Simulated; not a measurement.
Ideal-gas functions of FHMg, SMILES `[F][MgH]` at 298.15 K and 1 bar, from a frequency run at PBE0-D4/def2-TZVP.

Molar mass 44.31 g/mol, point group C∞v (symmetry number 1), electronic degeneracy 1, moments of inertia 38.818 u Å². Harmonic wavenumbers (cm⁻¹, unscaled): 320, 320, 715, 1670.

Use S(trans) = R[1.5 ln M + 2.5 ln T − 1.1517]; rotational temperatures θ = 24.2544 K / I; S(rot) = R[ln(T/σθ) + 1]; for each mode x = 1.438777 ν̃/T, S = R[x/(eˣ − 1) − ln(1 − e⁻ˣ)] and H = RT x/(eˣ − 1); 1 cm⁻¹ = 0.0119627 kJ/mol; R = 8.31446 J/(mol·K).

**Question.** By hand: the entropy, in J/(mol·K).

**Answer.** Translation 156.1. Rotation: θ = 0.6248 K, giving 59.6. Vibration, mode by mode: 5.48, 5.48, 1.21, 0.02, in all 12.2. Electronic 0.0. Sum 227.9 J/(mol·K).

**Question.** By hand: H − E and G − E in kJ/mol, counted from the electronic energy.

**Answer.** Zero-point energy ½ × 3025 × 0.0119627 = 18.1; thermal vibration 2.4; translation, rotation and pV give 3.5 RT = 8.7. H − E = 29.2 kJ/mol, and G − E = 29.2 − 298.15 × 227.9/1000 = -38.7 kJ/mol.

Vibration gives 5 % of the entropy.

Wall times of runs on this molecule (3 atoms): PBE0-D4/def2-TZVP relaxation, 2.3 s; PBE0-D4/def2-TZVP vibrational analysis, 5.5 s. They ran on 2 threads (processor not recorded). The program was a development build.
